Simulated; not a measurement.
Pulling on the Si1–O2 bond in SiO (multiplicity 1 held). Energies count from the point at 1.513 Å.


R- and RO- levels are restricted; in cc, def2 and unpolarised 6-31G sets they are followed outwards from rest. Unrestricted levels (U-) break spin symmetry where that is lower. Active spaces are followed from rest. Curves can end on different states.

Frozen-core correlation.

Run with an electronic-structure code (Gaussian basis) for Hartree–Fock, density functionals and correlated methods. Values without a source in brackets are computed.

Energies in eV.

```json
[
 {"R (Å)": "1.211", "R-HF/cc-pV(D+d)Z": "4.64", "U-HF/cc-pV(D+d)Z": "4.64", "FIC-NEVPT4(SD) on CASSCF(10,8)/cc-pV(D+d)Z": "5.43", "FIC-MRCISD+Q on CASSCF(10,8)/cc-pV(D+d)Z": "5.41"},
 {"R (Å)": "1.362", "R-HF/cc-pV(D+d)Z": "0.67", "U-HF/cc-pV(D+d)Z": "0.67", "FIC-NEVPT4(SD) on CASSCF(10,8)/cc-pV(D+d)Z": "1.10", "FIC-MRCISD+Q on CASSCF(10,8)/cc-pV(D+d)Z": "1.09"},
 {"R (Å)": "1.513", "R-HF/cc-pV(D+d)Z": "0.00", "U-HF/cc-pV(D+d)Z": "0.00", "FIC-NEVPT4(SD) on CASSCF(10,8)/cc-pV(D+d)Z": "0.00", "FIC-MRCISD+Q on CASSCF(10,8)/cc-pV(D+d)Z": "0.00"},
 {"R (Å)": "1.664", "R-HF/cc-pV(D+d)Z": "0.80", "U-HF/cc-pV(D+d)Z": "0.80", "FIC-NEVPT4(SD) on CASSCF(10,8)/cc-pV(D+d)Z": "0.32", "FIC-MRCISD+Q on CASSCF(10,8)/cc-pV(D+d)Z": "0.33"},
 {"R (Å)": "1.816", "R-HF/cc-pV(D+d)Z": "2.22", "U-HF/cc-pV(D+d)Z": "1.60", "FIC-NEVPT4(SD) on CASSCF(10,8)/cc-pV(D+d)Z": "1.19", "FIC-MRCISD+Q on CASSCF(10,8)/cc-pV(D+d)Z": "1.22"},
 {"R (Å)": "2.043", "R-HF/cc-pV(D+d)Z": "4.61", "U-HF/cc-pV(D+d)Z": "2.75", "FIC-NEVPT4(SD) on CASSCF(10,8)/cc-pV(D+d)Z": "2.71", "FIC-MRCISD+Q on CASSCF(10,8)/cc-pV(D+d)Z": "2.77"},
 {"R (Å)": "2.270", "R-HF/cc-pV(D+d)Z": "6.63", "U-HF/cc-pV(D+d)Z": "3.72", "FIC-NEVPT4(SD) on CASSCF(10,8)/cc-pV(D+d)Z": "4.05", "FIC-MRCISD+Q on CASSCF(10,8)/cc-pV(D+d)Z": "4.15"},
 {"R (Å)": "2.648", "R-HF/cc-pV(D+d)Z": "8.20", "U-HF/cc-pV(D+d)Z": "4.08", "FIC-NEVPT4(SD) on CASSCF(10,8)/cc-pV(D+d)Z": "5.62", "FIC-MRCISD+Q on CASSCF(10,8)/cc-pV(D+d)Z": "5.73"},
 {"R (Å)": "3.026", "R-HF/cc-pV(D+d)Z": "8.83", "U-HF/cc-pV(D+d)Z": "4.16", "FIC-NEVPT4(SD) on CASSCF(10,8)/cc-pV(D+d)Z": "6.44", "FIC-MRCISD+Q on CASSCF(10,8)/cc-pV(D+d)Z": "6.54"},
 {"R (Å)": "3.480", "R-HF/cc-pV(D+d)Z": "9.18", "U-HF/cc-pV(D+d)Z": "4.22", "FIC-NEVPT4(SD) on CASSCF(10,8)/cc-pV(D+d)Z": "6.98", "FIC-MRCISD+Q on CASSCF(10,8)/cc-pV(D+d)Z": "7.05"},
 {"R (Å)": "4.086", "R-HF/cc-pV(D+d)Z": "9.36", "U-HF/cc-pV(D+d)Z": "4.26", "FIC-NEVPT4(SD) on CASSCF(10,8)/cc-pV(D+d)Z": "7.05", "FIC-MRCISD+Q on CASSCF(10,8)/cc-pV(D+d)Z": "7.13"},
 {"R (Å)": "4.842", "R-HF/cc-pV(D+d)Z": "9.44", "U-HF/cc-pV(D+d)Z": "4.29", "FIC-NEVPT4(SD) on CASSCF(10,8)/cc-pV(D+d)Z": "7.09", "FIC-MRCISD+Q on CASSCF(10,8)/cc-pV(D+d)Z": "7.16"},
 {"R (Å)": "6.053", "R-HF/cc-pV(D+d)Z": "9.46", "U-HF/cc-pV(D+d)Z": "4.30", "FIC-NEVPT4(SD) on CASSCF(10,8)/cc-pV(D+d)Z": "7.10", "FIC-MRCISD+Q on CASSCF(10,8)/cc-pV(D+d)Z": "7.17"}
]
```

Doubts at one or more of the structures used: a restricted determinant that unrestricted orbitals would lower (R-HF/cc-pV(D+d)Z); a spin-contaminated determinant (U-HF/cc-pV(D+d)Z).

The program is a code for electronic structure.
